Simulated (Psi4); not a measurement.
# B3LYP/def2-TZVPP run of BHF2 (SMILES FBF)

What is the vertical ionisation energy of BHF2 at B3LYP/def2-TZVPP? 

The calculation is run with Psi4 1.11.

2 further runs of the same task are left out: 2 set aside as unsound or not needed.

### 1 The structure to begin with

BHF2: 4 atoms, total charge 0, spin state singlet. As SMILES, `FBF`. The shape is that of a PBE0-D4/def2-TZVP optimisation.

Bond lengths: F1–B2 1.313 Å, B2–F3 1.313 Å, B2–H4 1.191 Å. Angles: F1–B2–F3 118.1°, F1–B2–H4 121.0°, F3–B2–H4 121.0°.

### 2 A single-point energy at B3LYP/def2-TZVPP

Contents of bf2h.xyz:

```xyz
4
BF2H
F      1.154300     0.456900    -0.361900
B     -0.001900    -0.031000     0.025200
F     -1.095400     0.528700    -0.438900
H     -0.057000    -0.954600     0.775600
```

Contents of job.py:

```python
import psi4

psi4.set_memory('1600 MB')
psi4.set_num_threads(1)
psi4.set_output_file('run.log', False)

with open('bf2h.xyz') as f:
    atoms = ''.join(f.readlines()[2:])
geom = psi4.geometry('0 1\n' + atoms + 'symmetry c1\nno_reorient\nno_com')

psi4.set_options({
    'basis': 'def2-TZVPP',
    'reference': 'rks',
    'puream': True,
    'e_convergence': 1e-09,
    'd_convergence': 1e-08,
    'scf_type': 'pk',
    'dft_radial_points': 99,
    'dft_spherical_points': 590,
})

e_tot, wfn = psi4.energy("b3lyp", return_wfn=True)
psi4.oeprop(wfn, "QUADRUPOLE", "DIPOLE", "WIBERG_LOWDIN_INDICES", title="B3LYP")
print(f'total energy {e_tot:.8f} hartree = {e_tot * 27.211386:.5f} eV')
for k, v in sorted(psi4.core.scalar_variables().items()):
    print(f'{k:45s} {v:18.10f}')
```

The run is started by

```sh
$ python job.py
```

run.log:

```text
[...]
  Running in c1 symmetry.
[...]
  Nuclear repulsion =   61.888554759542060
[...]
  Multiplicity = 1
[...]
  Nalpha       = 12
  Nbeta        = 12
[...]
    Number of basis functions: 107
[...]
   @RKS iter   1:  -225.27734626968655   -4.99037e-01   4.81800e-03 DIIS/ADIIS
[...]
   @RKS iter  10:  -225.35702289981072   -5.40012e-13   4.68647e-10 DIIS
[...]
    Orbital Energies [Eh]
    ---------------------
    Doubly Occupied:
       1A    -24.711730     2A    -24.711694     3A     -6.860582
       4A     -1.255600     5A     -1.226918     6A     -0.598329
       7A     -0.550260     8A     -0.527639     9A     -0.508227
      10A     -0.455849    11A     -0.439763    12A     -0.391065
[...]
  @RKS Final Energy:  -225.35702289981072
   => Energetics <=
    Nuclear Repulsion Energy =             61.8885547595420604
    One-Electron Energy =                -435.2629347831824589
    Two-Electron Energy =                 168.5732155915647752
    DFT Exchange-Correlation Energy =     -20.5558584677350673
    Empirical Dispersion Energy =           0.0000000000000000
    VV10 Nonlocal Energy =                  0.0000000000000000
    Total Energy =                       -225.3570228998107154
[...]
 Multipole Moments:
 ------------------------------------------------------------------------------------
     Multipole            Electronic (a.u.)      Nuclear  (a.u.)        Total (a.u.)
 ------------------------------------------------------------------------------------
 L = 1.  Multiply by 2.5417464519 to convert [e a0] to [Debye]
 Dipole X            :         -0.8925598            0.8760770           -0.0164828
 Dipole Y            :        -14.9379932           14.6657865           -0.2722067
 Dipole Z            :         12.1370440          -11.9158571            0.2211870
 Magnitude           :                                                    0.3511294
 L = 2.  Multiply by 1.3450342976 to convert [e a0^2] to [Debye ang]
 Quadrupole XX       :        -95.0969988           81.3990442          -13.6979546
 Quadrupole XY       :          1.5006908           -1.4674866            0.0332042
[...]
```

The script printed:

```text
total energy -225.35702290 hartree = -6132.27694 eV
CURRENT ENERGY                                   -225.3570228998
CURRENT REFERENCE ENERGY                         -225.3570228998
DD SOLVATION ENERGY                                 0.0000000000
DFT FUNCTIONAL TOTAL ENERGY                      -225.3570228998
DFT TOTAL ENERGY                                 -225.3570228998
DFT VV10 ENERGY                                     0.0000000000
DFT XC ENERGY                                     -20.5558584677
GRID ELECTRONS ALPHA                               12.0000001272
GRID ELECTRONS BETA                                12.0000001272
GRID ELECTRONS TOTAL                               24.0000002545
NUCLEAR REPULSION ENERGY                           61.8885547595
ONE-ELECTRON ENERGY                              -435.2629347832
PCM POLARIZATION ENERGY                             0.0000000000
PE ENERGY                                           0.0000000000
SCF ITERATION ENERGY                             -225.3570228998
SCF ITERATIONS                                     10.0000000000
SCF TOTAL ENERGY                                 -225.3570228998
TWO-ELECTRON ENERGY                               168.5732155916
XC GRID RADIAL POINTS                              99.0000000000
XC GRID SPHERICAL POINTS                          590.0000000000
XC GRID TOTAL POINTS                           226791.0000000000
```

It took 6.9 s on 1 thread of AMD EPYC 9R45 (Zen 5), shared host; peak memory 0.58 GiB.

### 3 The doublet cation, same level

Contents of job.inp:

```
memory 1600 mb

molecule system {
  1 2
  F      1.154300     0.456900    -0.361900
  B     -0.001900    -0.031000     0.025200
  F     -1.095400     0.528700    -0.438900
  H     -0.057000    -0.954600     0.775600
  symmetry c1
}

set {
  reference uks
  puream true
  e_convergence 1e-09
  d_convergence 1e-08
  scf_type pk
  dft_radial_points 99
  dft_spherical_points 590
  maxiter 200
}

energy_value, wavefunction = energy('b3lyp/def2-TZVPP', return_wfn=True)
oeprop(wavefunction, 'QUADRUPOLE', 'WIBERG_LOWDIN_INDICES', 'MULLIKEN_CHARGES')
print_variables()
```

The run is started by

```sh
$ psi4 job.inp job.out -n 1
```

job.out, shortened:

```text
[...]
  Running in c1 symmetry.
[...]
  Nuclear repulsion =   61.888554759542060
[...]
  Multiplicity = 2
[...]
  Nalpha       = 12
  Nbeta        = 11
[...]
    Number of basis functions: 107
[...]
   @UKS iter   1:  -224.80714153227700   -2.88320e-02   3.15220e-03 DIIS/ADIIS
[...]
   @UKS iter  11:  -224.84121200507408   -6.45173e-12   5.23838e-09 DIIS
[...]
   @S^2 Observed:                7.553254426E-01
[...]
  @UKS Final Energy:  -224.84121200507408
   => Energetics <=
    Nuclear Repulsion Energy =             61.8885547595420604
    One-Electron Energy =                -427.0791099933948090
    Two-Electron Energy =                 160.5664921957689160
    DFT Exchange-Correlation Energy =     -20.2171489669902407
    Empirical Dispersion Energy =           0.0000000000000000
    VV10 Nonlocal Energy =                  0.0000000000000000
    Total Energy =                       -224.8412120050740839
[...]
 Multipole Moments:
 ------------------------------------------------------------------------------------
     Multipole            Electronic (a.u.)      Nuclear  (a.u.)        Total (a.u.)
 ------------------------------------------------------------------------------------
 L = 1.  Multiply by 2.5417464519 to convert [e a0] to [Debye]
 Dipole X            :          0.0003187           -0.0675938           -0.0672750
 Dipole Y            :          0.0057953           -1.1322755           -1.1264802
 Dipole Z            :         -0.0046713            0.9199550            0.9152837
 Magnitude           :                                                    1.4530065
 L = 2.  Multiply by 1.3450342976 to convert [e a0^2] to [Debye ang]
 Quadrupole XX       :        -91.1258770           81.3672549           -9.7586221
 Quadrupole XY       :          2.1401063           -1.9996459            0.1404604
[...]
  Mulliken Charges: (a.u.)
   Center  Symbol    Alpha    Beta     Spin     Total
       1     F     4.60552  4.34600  0.25953  0.04848
       2     B     2.24430  2.14050  0.10380  0.61520
       3     F     4.60542  4.34609  0.25933  0.04848
       4     H     0.54475  0.16741  0.37734  0.28783
   Total alpha = 12.00000, Total beta = 11.00000, Total charge =  1.00000
  Wiberg Bond Indices using Orthogonal Lowdin Orbitals:
  Total Bond Index:
  Irrep: 1 Size: 4 x 4
[...]
```

Wall time 11 s (1 thread of AMD EPYC 9R45 (Zen 5), shared host); peak memory 0.59 GiB.

### 4 What came out

At B3LYP/def2-TZVPP:

| quantity | value |
| --- | --- |
| singlet BHF2: total energy | -225.35702 Eh |
| singlet BHF2: dipole moment | 0.89 D |
| singlet BHF2: HOMO energy | -10.64 eV |
| singlet BHF2: LUMO energy | -0.63 eV |
| singlet BHF2: HOMO–LUMO gap | 10.01 eV |
| doublet cation: total energy | -224.84121 Eh |
| doublet cation: HOMO energy (highest over α and β) | -20.16 eV |
| doublet cation: LUMO energy (lowest over α and β) | -17.41 eV |
| doublet cation: ⟨S²⟩ | 0.755 |
| vertical ionisation energy (to the doublet cation) | 14.036 eV |

In words: Removing an electron at fixed nuclei costs 14.04 eV (1354 kJ/mol). −ε(HOMO) before ionisation, 10.64 eV, is 3.39 eV below this ionisation energy. Mulliken charges (doublet cation) run from +0.05 on F1 to +0.62 on B2.
